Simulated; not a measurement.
Pulling on the O1–F2 bond in FHO (SMILES OF) (multiplicity 1 held, fragments rigid). Energies count from the point at 1.429 Å.
Geometry at that point (charge 0, multiplicity 1):
```xyz
3

O     -0.59212     0.38933     0.00000
F      0.65807    -0.30372     0.00000
H     -1.18565    -0.38122     0.00000
```

Restricted levels (R-, RO-) in cc, def2 and unpolarised 6-31G sets keep to the state of the molecule at rest. Unrestricted levels (U-) break spin symmetry where that is lower. Curves can end on different states.

Cores are frozen in the correlated methods.

Run with an electronic-structure code (Gaussian basis) for Hartree–Fock, density functionals and correlated methods.

Energies in kcal/mol.

```
R (Å)  R-HF/cc-pVDZ  U-SCS-MP2/cc-pVDZ  R-CCSD(T)/cc-pVDZ  U-CCSD(T)/cc-pVDZ
-----  ------------  -----------------  -----------------  -----------------
1.144          43.3               58.4               59.0               59.0
1.286           3.7               11.4               12.0               12.0
1.429           0.0                0.0                0.0                0.0
1.572          11.9               31.6                2.7                4.1
1.715          30.1               39.4               10.3               13.4
1.930          60.2               41.0               21.6               28.6
2.144          88.5               41.2               27.3               36.1
2.502         127.0               41.6               22.5               39.2
2.859         154.7               41.7                9.9               39.6
3.288         176.8               42.2               -2.2               40.2
3.859         193.1               42.6               -9.3               40.5
4.574         202.8               42.7              -10.5               40.7
```

Doubts at one or more of the structures used: a restricted determinant that unrestricted orbitals would lower (R-HF/cc-pVDZ, R-CCSD(T)/cc-pVDZ); a spin-contaminated determinant (U-SCS-MP2/cc-pVDZ, U-CCSD(T)/cc-pVDZ); other coupled-cluster roots lie near (R-CCSD(T)/cc-pVDZ); T1 above 0.05 (R-CCSD(T)/cc-pVDZ, U-CCSD(T)/cc-pVDZ); the program's own flag: other amplitudes (U-CCSD(T)/cc-pVDZ).

The program is an electronic-structure code.
